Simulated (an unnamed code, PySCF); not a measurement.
Molecule: sum formula HSiOF3, net charge 0, singlet state. 
Geometry from a B3LYP-D3(BJ)/def2-TZVP (unnamed code) optimisation:
SMILES: O[Si](F)(F)F
```xyz
6

Si    -0.0003    -0.0045    -0.0066
F     -0.1567    -0.5395     1.4695
F     -0.3876     1.5248     0.0197
F     -1.0165    -0.7661    -0.9306
O      1.4752    -0.2538    -0.5959
H      2.2492     0.1203    -0.1688
```


Property: enthalpy of formation at 298 K (from the atomisation energy, B3LYP-D3(BJ)/def2-TZVP harmonic zero-point and thermal terms from the unnamed code, and the atoms' enthalpies of formation in the G2/97 table, which holds older values for B and Si; no spin-orbit terms, and no core term in the frozen-core levels), in kcal/mol. Cores are frozen in the correlated levels unless marked. Open shells are spin-unrestricted. No spin-orbit coupling. Non-relativistic unless marked X2C. The coupled-cluster limit lacks core correlation, which all-electron functionals hold. CBS(X,Y): correlation extrapolated as X^-3; Hartree-Fock from the larger set.

```tsv
level	program	enthalpy of formation at 298 K (kcal/mol)	minus last row
HF/aug-cc-pV(T+d)Z	unnamed code	-193.3	180.9
HF/aug-cc-pV(Q+d)Z	unnamed code	-196.3	177.9
HF/cc-pV(Q+d)Z	unnamed code	-196.2	178.0
B3LYP-D3(BJ)/def2-TZVPD	unnamed code + dftd3	-355.0	19.2
B3LYP-D4/def2-TZVPD	unnamed code + dftd4	-355.5	18.7
B3LYP/def2-TZVPD	unnamed code	-351.5	22.7
BHLYP-D4/def2-TZVPD	unnamed code + dftd4	-330.3	43.9
TPSSh-D3(BJ)/def2-TZVPD	PySCF + dftd3	-348.4	25.8
B2PLYP/def2-TZVPD	unnamed code	-357.9	16.3
MP2/6-31G	unnamed code	-195.1	179.1
MP2/6-31G*	unnamed code	-340.7	33.5
MP2/CBS(cc-pV(T+d)Z,cc-pV(Q+d)Z)	unnamed code	-405.3	-31.1
CCSD/aug-cc-pV(T+d)Z	unnamed code	-345.5	28.7
X2C-CCSD(T)/cc-pVTZ-DK	unnamed code	-340.7	33.5
CCSD(T)/CBS(cc-pV(T+d)Z,cc-pV(Q+d)Z)	unnamed code	-374.2	0.0
```
